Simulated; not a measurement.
Species: C₂HO, charge 0, doublet. C2HO (SMILES C(=O)=[CH], doublet).
B3LYP-D3(BJ)/def2-TZVP minimum from the program:
```xyz
4

C      0.2424    -0.1985    -1.2225
C     -0.0383    -0.0128     0.0205
H     -0.2306    -0.6396    -2.0763
O     -0.1243     0.2384     1.1610
```
Charge 0, spin multiplicity 2.

Total energies in hartree. UHF or UKS for unpaired electrons; spin-orbit terms are left out. Cores are frozen in correlated methods. No relativity. For partners of very few electrons the exact lower level stands in for a higher one. The UHF reference of C2HO ([CH]=C=O, doublet) is spin-contaminated (<S^2> up to 0.07 over the pure value in the sets run).

```tsv
species	HF/cc-pVTZ	CCSD(T)/cc-pVTZ	HF/cc-pVQZ	CCSD(T)/cc-pVQZ	CCSDT(Q)/cc-pVTZ
1: C2HO (SMILES O=C=[CH], doublet)	-151.14021	-151.68058	-151.15105	-151.72440	-151.68342
2: C (triplet)	-37.69157	-37.78076	-37.69331	-37.78654	-37.78126
3: H (doublet)	-0.49981	-0.49981	-0.49995	-0.49995	-0.49981
4: O (triplet)	-74.81176	-74.97396	-74.81729	-74.99357	-74.97430
```

Work out the enthalpy of formation at 298 K (by atomisation, with harmonic B3LYP-D3(BJ) thermal terms and the atoms' measured values of the G2/97 table; no spin-orbit terms) in kcal/mol: take Hartree-Fock from cc-pVQZ, extrapolate the CCSD(T) correlation energy as X^-3 (X = 3, 4), and add CCSDT(Q) - CCSD(T) in cc-pVTZ. The further terms named in the bracket sum to +0.73718 hartree. 1 hartree = 627.51 kcal/mol.


Species 1: correlation (64·(-0.57335) - 27·(-0.54037))/37 = -0.59742; step -0.00284; E1 = -151.15105 + (-0.59742) + (-0.00284) = -151.75131
Species 2: correlation (64·(-0.09323) - 27·(-0.08919))/37 = -0.09618; step -0.00050; E2 = -37.69331 + (-0.09618) + (-0.00050) = -37.78999
Species 3: correlation (64·(0.00000) - 27·(0.00000))/37 = 0.00000; step +0.00000; E3 = -0.49995 + (0.00000) + (+0.00000) = -0.49995
Species 4: correlation (64·(-0.17628) - 27·(-0.16220))/37 = -0.18655; step -0.00034; E4 = -74.81729 + (-0.18655) + (-0.00034) = -75.00418
+1·E1 -2·E2 -1·E3 -1·E4 +0.73718 = 0.06998 hartree = 43.9 kcal/mol. Measured: 42.5 kcal/mol, 178.0 kJ/mol (Active Thermochemical Tables 1.112 (ions: stationary electron), as tabulated in the package chemicals); atomic spin-orbit terms, which the calculations lack, would raise the computed values. The composite differs from it by +1.4 kcal/mol; core, relativistic and spin-orbit terms are not in it.
